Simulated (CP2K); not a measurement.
**C3H7F (1-fluoropropane) at PM3**

Aim: the energy difference between two shapes of C3H7F (1-fluoropropane) at PM3, from 2 runs. 

Program for the calculation: CP2K 2026.2.

2 further runs of the same task are left out: 2 set aside as unsound or not needed.

## (1) Starting point

C3H7F has 11 atoms, charge 0, and is taken as a singlet. As SMILES, `CCCF`. Geometry: relaxed at GFN2-xTB. This is one conformer, not always the lowest.

Bond lengths: C1–C2 1.524 Å, C2–C3 1.522 Å, C3–F4 1.376 Å, C1–H5 1.087 Å, C1–H6 1.087 Å, C1–H7 1.088 Å, C2–H8 1.092 Å, C2–H9 1.091 Å, C3–H10 1.095 Å, C3–H11 1.095 Å. Some angles: C1–C2–C3 111.7°, C2–C3–F4 110.5°, C1–C2–H8 109.7°, C1–C2–H9 110.4°, C3–C2–H8 108.6°, C3–C2–H9 108.1°, C2–C1–H5 110.1°, C2–C1–H6 110.5°, C2–C1–H7 110.6°, C2–C3–H10 111.5°.

## (2) The energy at PM3

molecule.xyz reads:

```xyz
11

C     -0.281590     1.248250    -0.143440
C      0.482920    -0.041330    -0.417680
C      0.003430    -1.180160     0.470870
F     -1.291610    -1.522570     0.158370
H     -1.346370     1.090360    -0.295700
H      0.050310     2.036970    -0.813560
H     -0.123640     1.575940     0.882060
H      0.349200    -0.334230    -1.460830
H      1.549170     0.103510    -0.236270
H      0.002720    -0.892850     1.527630
H      0.605460    -2.083900     0.328560
```

mol.inp reads:

```
&GLOBAL
    PROJECT mol
    RUN_TYPE ENERGY
    PRINT_LEVEL MEDIUM
&END

&FORCE_EVAL
    METHOD QS
    &DFT
        &QS
            METHOD PM3
            EPS_DEFAULT 1.0E-10
            &SE
                &COULOMB
                    CUTOFF [angstrom] 50
                    RC_RANGE [angstrom] 0
                &END
                &EXCHANGE
                    CUTOFF [angstrom] 50
                    RC_RANGE [angstrom] 0
                &END
            &END
        &END
        &POISSON
            PERIODIC NONE
            POISSON_SOLVER ANALYTIC
        &END
        &SCF
            SCF_GUESS ATOMIC
            EPS_SCF 1.0E-07
            MAX_SCF 80
            &DIAGONALIZATION
                ALGORITHM STANDARD
            &END
            &MIXING
                METHOD DIRECT_P_MIXING
                ALPHA 0.4
            &END
        &END
        &PRINT
            &MOMENTS
                PERIODIC F
                REFERENCE COM
                MAX_MOMENT 1
            &END
            &MO ON
                ENERGIES T
                OCCUPATION_NUMBERS T
                NDIGITS 6
                &EACH
                    QS_SCF 0
                &END
                ADD_LAST NUMERIC
            &END
            &HIRSHFELD OFF
            &END
        &END
    &END
    &SUBSYS
        &CELL
            ABC 14.9 16.1 15
            PERIODIC NONE
        &END
        &TOPOLOGY
            COORD_FILE_NAME molecule.xyz
            COORD_FILE_FORMAT XYZ
            &CENTER_COORDINATES
            &END
        &END
    &END
&END
```

Started as:

```bash
$ OMP_NUM_THREADS=1 cp2k.psmp -i mol.inp > mol.out 2>&1
```

Log, cut to the lines that bear on the results:

```text
CP2K| version string:                                       CP2K version 2026.2
[...]
 GLOBAL| Method name                                                        CP2K
[...]
 GLOBAL| Run type                                                         ENERGY
[...]
                             - Atoms:                                         11
[...]
                             - Spherical basis functions:                     23
[...]
 Number of electrons:                                                         26
[...]
     1 P_Mix/Diag. 0.40E+00    0.0     0.83186480       -26.7539061535 -2.68E+01
[...]
    18 DIIS/Diag.  0.65E-07    0.0     0.00000006       -33.2356377770 -1.63E-13
  *** SCF run converged in    18 steps ***
  Core-core repulsion energy [eV]:                           1749.59717790160607
  Core Hamiltonian energy [eV]:                             -1445.99137942836524
  Two-electron integral energy [eV]:                        -2415.98699148090509
  Electronic energy [eV]:                                   -2653.98487516881778
  Total energy [eV]:                                         -904.38769726721148
  Atomic reference energy [eV]:                               901.58628308370317
  Heat of formation [kcal/mol]:                               -64.60215089416897
[...]
 SE_DIPOLE| Moment [Debye]         -1.45559449      -0.51999715      -0.25353479
 SE_DIPOLE| Derivative [a.u.]       0.00000000       0.00000000       0.00000000
 ENERGY| Total FORCE_EVAL ( QS ) energy [hartree]            -33.235637776992689
[...]
```

It took 0.3 s on 1 thread of Arm Neoverse V1, shared host.

## (3) The distorted shape at the same level

molecule.xyz reads:

```xyz
11

C     -0.371419     1.241131    -0.046205
C      0.497887     0.014751    -0.380809
C      0.033050    -1.233880     0.521404
F     -1.346700    -1.439409    -0.038014
H     -1.349525     1.168814    -0.421590
H      0.054680     2.101897    -0.832682
H     -0.210476     1.549994     0.855273
H      0.473056    -0.253527    -1.521616
H      1.637805     0.163249    -0.156411
H      0.019019    -1.093858     1.529268
H      0.497043    -1.935045     0.313801
```

run.inp reads:

```
&GLOBAL
  PROJECT run
  RUN_TYPE ENERGY
  PRINT_LEVEL MEDIUM
&END GLOBAL

&FORCE_EVAL
  METHOD QUICKSTEP
  &DFT
    ! Quickstep
    &QS
      METHOD PM3
      EPS_DEFAULT 1.0E-10
      &SE
        &COULOMB
          CUTOFF [angstrom] 50
          RC_RANGE [angstrom] 0
        &END COULOMB
        &EXCHANGE
          CUTOFF [angstrom] 50
          RC_RANGE [angstrom] 0
        &END EXCHANGE
      &END SE
    &END QS
    ! isolated system
    &POISSON
      PERIODIC NONE
      POISSON_SOLVER ANALYTIC
    &END POISSON
    ! SCF settings
    &SCF
      SCF_GUESS ATOMIC
      EPS_SCF 1.0E-07
      MAX_SCF 80
      &DIAGONALIZATION
        ALGORITHM STANDARD
      &END DIAGONALIZATION
      &MIXING
        METHOD DIRECT_P_MIXING
        ALPHA 0.4
      &END MIXING
    &END SCF
    ! extra output
    &PRINT
      &MOMENTS
        PERIODIC F
        REFERENCE COM
        MAX_MOMENT 1
      &END MOMENTS
      &MO ON
        ENERGIES T
        OCCUPATION_NUMBERS T
        NDIGITS 6
        &EACH
          QS_SCF 0
        &END EACH
        ADD_LAST NUMERIC
      &END MO
      &HIRSHFELD OFF
      &END HIRSHFELD
    &END PRINT
  &END DFT
  ! atoms, cell and kinds
  &SUBSYS
    &CELL
      ABC 15 16 15.1
      PERIODIC NONE
    &END CELL
    &TOPOLOGY
      COORD_FILE_NAME molecule.xyz
      COORD_FILE_FORMAT XYZ
      &CENTER_COORDINATES
      &END CENTER_COORDINATES
    &END TOPOLOGY
  &END SUBSYS
&END FORCE_EVAL
```

Started as:

```bash
$ OMP_NUM_THREADS=1 cp2k.psmp -i run.inp -o run.out
```

Log, cut to the lines that bear on the results:

```text
CP2K| version string:                                       CP2K version 2026.2
[...]
 GLOBAL| Method name                                                        CP2K
[...]
 GLOBAL| Run type                                                         ENERGY
[...]
                             - Atoms:                                         11
[...]
                             - Spherical basis functions:                     23
[...]
 Number of electrons:                                                         26
[...]
     1 P_Mix/Diag. 0.40E+00    0.0     0.80581843       -26.7652458683 -2.68E+01
[...]
    19 DIIS/Diag.  0.73E-07    0.0     0.00000009       -33.1267533998 -3.06E-13
  *** SCF run converged in    19 steps ***
  Core-core repulsion energy [eV]:                           1733.17485711471409
  Core Hamiltonian energy [eV]:                             -1445.43755932827389
  Two-electron integral energy [eV]:                        -2378.32420093774090
  Electronic energy [eV]:                                   -2634.59965979714434
  Total energy [eV]:                                         -901.42480268243025
  Atomic reference energy [eV]:                               901.58628308370317
  Heat of formation [kcal/mol]:                                 3.72382681250635
[...]
 SE_DIPOLE| Moment [Debye]         -1.70987216      -0.48040634      -0.52669551
 SE_DIPOLE| Derivative [a.u.]       0.00000000       0.00000000       0.00000000
 ENERGY| Total FORCE_EVAL ( QS ) energy [hartree]            -33.126753399762926
[...]
```

Wall time 0.28 s (1 thread of Arm Neoverse V1, shared host).

## (4) What came out

Level: PM3.

| quantity | value |
| --- | --- |
| first shape: total energy | -33.23564 Eh |
| first shape: dipole moment | 1.57 D |
| first shape: HOMO energy | -12.15 eV |
| first shape: heat of formation | -64.6 kcal/mol |
| distorted shape: total energy | -33.12675 Eh |
| distorted shape: dipole moment | 1.85 D |
| distorted shape: HOMO energy | -11.76 eV |
| distorted shape: heat of formation | 3.7 kcal/mol |
| energy change with the atoms displaced | 2.963 eV |

In words: With the atoms displaced the energy rises by 2.96 eV (286 kJ/mol). The first shape isn't relaxed at this level, so the change isn't measured from a minimum.
